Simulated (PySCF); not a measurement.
Molecule: SMILES O=S(=O)(Cl)Cl, Cl2O2S.

Atoms are numbered as in `[O:1]=[S:2](=[O:3])([Cl:4])[Cl:5]`.

Spin–spin couplings on one PBE0-D3(BJ)/def2-SVP geometry, PySCF, gas phase, non-relativistic, equivalent pairs averaged; isotopes $^{17}$O, $^{33}$S; basis pcJ-1.

Q: How do the couplings (Hz) change with the functional? Times are CPU seconds on 1 thread of an Intel Xeon, shared host.

A: 
| functional | functions | $^{1}J$(O1,S2) | $^{2}J$(O1,O3) | core-s |
| --- | --- | --- | --- | --- |
| HF | 147 | 72.0 | -3.0 | 6.1 |
| LDA | 147 | 69.9 | -8.3 | 7.3 |
| PBE | 147 | 68.0 | -7.8 | 10 |
| KT2 | 147 | 67.4 | -7.2 | 11 |
| PBE0 | 147 | 71.2 | -7.1 | 9.6 |
| B97-2 | 147 | 67.8 | -7.1 | 9.4 |
| BHandHLYP | 147 | 73.3 | -6.0 | 11 |
| CAM-B3LYP | 147 | 74.7 | -7.1 | 12 |
